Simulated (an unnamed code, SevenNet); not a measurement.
Lattice parameter c of chalcopyrite AgAlS2 at several levels of theory

No measured value is used here.

| level (code) | value (Å) |
|---|---|
| SevenNet-0 | 10.433 |
| LDA (unnamed code) | 10.408 |
| PBE (unnamed code) | (withheld) |
| PBE-D3(BJ) (unnamed code) | 10.326 |
| r²SCAN (unnamed code) | (withheld) |
| r²SCAN+rVV10 (unnamed code) | 10.293 |

Q: What belongs in the gaps?

A: 
- PBE (unnamed code), value (Å): 10.507
- r²SCAN (unnamed code), value (Å): 10.347

Cutoffs differ between the levels. The unnamed code's density-functional and Hartree–Fock values are scalar-relativistic unless marked +SOC, with PAW data made under PBE.

Machine-learned potentials (SevenNet-0) are trained on DFT data: a solid inside that data is no test of them.
